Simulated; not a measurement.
Input (RI-MP2/aug-cc-pV(T+d)Z):
A basis named .json is the Basis Set Exchange file of that set.

Input:
```yaml
crystal:
  periodic: [false, false, false]
  atoms:
    - {symbol: C, position_ang: [-0.00000000, -0.00000000, -1.08079300]}
    - {symbol: S, position_ang: [0.00000000, 0.00000000, 0.40529737]}
basis:
  gaussian:
    orbitals: aug-cc-pV_T+d_Z.json
    fitting: {mean_field: def2-universal-jkfit, correlation: aug-cc-pVTZ-RIFIT.json}
total_charge: 1
magnetization: {spin_polarized: true, initial_magnetization: 1}
correlation: {method: mp2, electrons: outside_noble_gas}
```

End of the output:

```
integrals: 0.02 GiB planned
203 factors; integrals over basis functions are off by at most 1.3e0 eV
253 factors; integrals over basis functions are off by at most 7.2e-1 eV
mean field: 0.14 GiB planned
mean field evaluation 1: about -11834.8843 eV, gradient 1.3e1 eV
mean field evaluation 2: about -11835.7862 eV, gradient 5.0e0 eV
mean field evaluation 4: about -11836.1434 eV, gradient 1.9e0 eV
mean field evaluation 8: about -11836.1503 eV, gradient 1.2e0 eV
mean field evaluation 16: about -11836.5283 eV, gradient 5.2e0 eV
mean field evaluation 32: about -11835.8539 eV, gradient 1.2e0 eV
mean field evaluation 64: about -11834.8858 eV, gradient 2.3e-2 eV
mean field evaluation 96: about -11836.0075 eV, gradient 2.6e0 eV
mean field -11836.76583781 eV, -434.9931212916 hartree, gradient 2.7e-6 eV, S^2 1.457435; 8 other end points of the search recorded, 0 dependent functions left out
6 core orbitals not correlated
reference -11836.76583781 eV, -434.9931212916 hartree; 5, 4 occupied and 90, 91 virtual orbitals, 253 factors
second order -6.10473819 eV of doubles, -0.00000000 eV of singles
Total energy: -11842.87057600 eV, -435.2174662822 hartree
```

The determinant is spin-contaminated: <S^2> is 1.46 against 0.75 for a pure state.
